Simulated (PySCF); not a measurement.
Geometry (Å), atoms numbered from 1 in this order:
```xyz
17

C    -0.441   -1.200    0.880
C    -0.011   -0.028   -0.007
C    -1.178    0.407   -0.892
C     1.180   -0.444   -0.871
C     0.390    1.106    0.940
Cl    0.943    2.592    0.104
H    -0.748   -2.057    0.261
H     0.381   -1.536    1.532
H    -1.294   -0.928    1.522
H    -0.899    1.273   -1.511
H    -1.482   -0.412   -1.561
H    -2.053    0.691   -0.285
H     1.529    0.396   -1.490
H     0.900   -1.273   -1.539
H     2.024   -0.782   -0.249
H    -0.459    1.404    1.571
H     1.218    0.792    1.593
```

Computational details: geometry from PBE0-D3(BJ)/def2-SVP, shielding tensors at PBE0/pcSseg-1 (GIAO), in PySCF 2.14.0 with density-fitted response routines (in vacuum, averaged over atoms made equivalent by symmetry, fast rotation or ring inversion, relativity neglected, one conformer).

Chemical shifts δ = σref − σ; 13C (σref 184.41), 1H (σref 31.27) against TMS; HCl for 35Cl (σref 943.27), all at this level.

```
                           atoms  nucleus  count  Hirshfeld charge  δ (ppm)
                              C2      13C      1              0.02     33.1
                              C5      13C      1             -0.03     62.7
                         H16/H17       1H      2              0.04        ?
H7/H8/H9/H10/H11/H12/H13/H14/H15       1H      9              0.04     0.96
                        C1/C3/C4      13C      3             -0.12     28.3
                             Cl6     35Cl      1             -0.06        ?
```

**Question.** Fill in the missing shifts.

**Answer.** 
- H16/H17: 3.12 ppm, hydrogen on an sp3 CH2 bonded to Cl; its carbon carries Cl, which withdraws density
- Cl6: 52 ppm, chlorine bonded to C

Carbons that carry Cl, above all several Cl atoms, come out too deshielded, partly because spin–orbit coupling is missing. Shifts are as computed. Against solution values, carbons near 30 ppm lie about +2 ppm off and those near 130 ppm about +5 ppm; carbons on Cl a further +5 ppm. Of 1211 compounds with measured shifts, 218 miss one by over three times the rms of a fit or turn the order of signals round; such compounds aren't used in these exercises.

Run time: the PBE0/pcSseg-1 NMR shielding run behind this (17 atoms in its input) needed 24 s on one thread of Arm Neoverse V1, with a peak memory of 0.87 GiB. The host was shared, so the time is rough.
